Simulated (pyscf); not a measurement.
## Four-centre exchange: H₃Si–NH–SiH₃ (SMILES [SiH3]N[SiH3]) + H₂O (SMILES O) -> H₃Si–NH–SiH₃ (SMILES [SiH3]N[SiH3]) + H₂O (SMILES O)

Gas phase, singlet surface, charge 0. Bonds broken: N2–H12, H7–O11. Bonds formed: N2–H7, O11–H12. Single points on ωB97X-D3(BJ)/def2-SVP structures (PySCF, gas phase).

Transition state (Å):

```xyz
13

Si    -2.2713     0.6778     0.3754
N     -0.5432     0.4639     0.4125
Si     0.3085    -0.5024    -0.7523
H     -2.9950    -0.6248     0.5110
H     -2.6709     1.5628     1.5100
H     -2.7251     1.3095    -0.9028
H      0.0768     0.5456     1.6803
H      0.1483     0.0052    -2.1496
H      1.7661    -0.4514    -0.4039
H     -0.1214    -1.9345    -0.7379
O      0.6750     1.4849     2.0457
H      0.2122     1.5211     0.9696
H      1.6200     1.2893     1.9571
```

One imaginary mode, 2165i cm⁻¹; descent along it reached the two sides named, in the forms told below.

| bond | change | reactant side (Å) | saddle | product side |
|---|---|---|---|---|
| N2–H12 | breaks | 1.021 | 1.414 | 3.3 |
| H7–O11 | breaks | 0.966 | 1.172 | 2.181 |
| N2–H7 | forms | 3.3 | 1.414 | 1.021 |
| O11–H12 | forms | 2.181 | 1.172 | 0.966 |

Electronic energies relative to the separated reactants (kcal/mol):

```tsv
level	barrier	reaction energy	reverse barrier
ωB97X-D3(BJ)/def2-TZVP	46.1	0.0	46.1
PBE/def2-TZVP	36.8	0.0	36.8
r²SCAN/def2-TZVP	39.9	0.0	39.9
B3LYP-D3(BJ)/def2-TZVP	43.9	0.0	43.9
PBE0-D3(BJ)/def2-TZVP	41.3	0.0	41.3
M06-2X/def2-TZVP	44.6	0.0	44.6
ωB97M-D3(BJ)/def2-TZVP	45.2	0.0	45.2
HF/def2-TZVP	68.5	0.0	68.5
```

With ωB97M-D3(BJ)/def2-TZVP energies and thermal terms (ideal gas, 1 atm, RRHO with modes under 100 cm⁻¹ raised to 100, one conformer, R ln 2 for rigid chiral ones), in kcal/mol:

```csv
T (K),ΔH‡,ΔG‡,ΔH,ΔG
298,42.0,52.2,0.0,0.0
600,42.1,62.5,0.0,0.0
900,42.9,72.6,0.0,0.0
1200,43.8,82.4,0.0,0.0
```

On the reactant side the descent ends in a complex (not fully relaxed), 5.7 kcal/mol under the separated species and 51.8 kcal/mol under the saddle at ωB97X-D3(BJ)/def2-TZVP. On the product side the descent ends in a complex (not fully relaxed), 5.7 kcal/mol under the separated species and 51.8 kcal/mol under the saddle at ωB97X-D3(BJ)/def2-TZVP. The same reactants have a lower exit, to HO–SiH₂–NH–SiH₃ + H₂ (barrier +29.0 kcal/mol at ωB97M-D3(BJ), against +45.2 kcal/mol here). One saddle was located; it need not be the lowest between these sides.
